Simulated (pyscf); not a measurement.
5 gas-phase steps of one pattern: four-centre exchange on the singlet surface, Cl–H + Hf–O or Cl–H + O–Ti or Cl–H + O–Zr or F–H + O–Ti broken and Cl–Hf + H–O or Cl–Ti + H–O or Cl–Zr + H–O or F–Ti + H–O formed. Optimised with ωB97X-D3(BJ)/def2-SVP in PySCF. Electronic energies in eV, between the relaxed ends of the descent from the saddle (adducts or complexes of the species named), with the reactant end as zero; ΔE‡ and ΔE at ωB97X-D3(BJ)/def2-TZVP. Rows were drawn at random from the steps of this pattern with a verified saddle, stable references and a bound adduct at one end at least.

```json
[
 {"row": "1", "step": "HCl (SMILES Cl) + HO–Hf(Cl)(Cl)–Cl (SMILES [OH][Hf]([Cl])([Cl])[Cl]) → Cl–Hf(Cl)(Cl)–Cl (SMILES [Cl][Hf]([Cl])([Cl])[Cl]) + H₂O (SMILES O)", "ΔE": "-0.77", "ΔE‡": "0.13"},
 {"row": "2", "step": "HO–Ti(OH)(OH)–OH (SMILES [OH][Ti]([OH])([OH])[OH]) + HF (SMILES F) -> H₂O (SMILES O) + HO–Ti(OH)(OH)–F (SMILES [OH][Ti]([OH])([OH])[F])", "ΔE": "-0.62", "ΔE‡": "0.20"},
 {"row": "3", "step": "HCl (SMILES Cl) + H₃Si–O–Hf(Cl)(Cl)–Cl (SMILES [SiH3][O][Hf]([Cl])([Cl])[Cl]) → Cl–Hf(Cl)(Cl)–Cl (SMILES [Cl][Hf]([Cl])([Cl])[Cl]) + HO–SiH₃ (SMILES O[SiH3])", "ΔE": "-0.54", "ΔE‡": "0.19"},
 {"row": "4", "step": "HCl (SMILES Cl) + H₃Si–O–Zr(Cl)(Cl)–Cl (SMILES [SiH3][O][Zr]([Cl])([Cl])[Cl]) -> Cl–Zr(Cl)(Cl)–Cl (SMILES [Cl][Zr]([Cl])([Cl])[Cl]) + HO–SiH₃ (SMILES O[SiH3])", "ΔE": "-0.51", "ΔE‡": "?"},
 {"row": "5", "step": "HCl (SMILES Cl) + HO–Ti(Cl)(Cl)–Cl (SMILES [OH][Ti]([Cl])([Cl])[Cl]) → Cl–Ti(Cl)(Cl)–Cl (SMILES [Cl][Ti]([Cl])([Cl])[Cl]) + H₂O (SMILES O)", "ΔE": "-0.41", "ΔE‡": "0.39"}
]
```

Question: From a straight line through the complete rows, estimate the missing barrier and say how far the line can be trusted.

Answer: Over the 4 complete rows the means are -0.59 (ΔE) and 0.23 (ΔE‡); least squares gives b = 0.67 and a = 0.62 eV, with residuals of 0.04 eV (root mean square; largest 0.07, row 3). For row 4: 0.62 + 0.67 × (-0.51) = 0.28 eV. The computed barrier is 0.21 eV, 0.07 under the line. The scatter is small against the spread of the barriers (0.13 to 0.39 eV), so the line catches the trend, but four points fix it only loosely: the miss for row 4 is as large as the largest residual. Each barrier is that of the saddle found. Elements past Kr carry the def2 core potentials, without spin-orbit coupling.
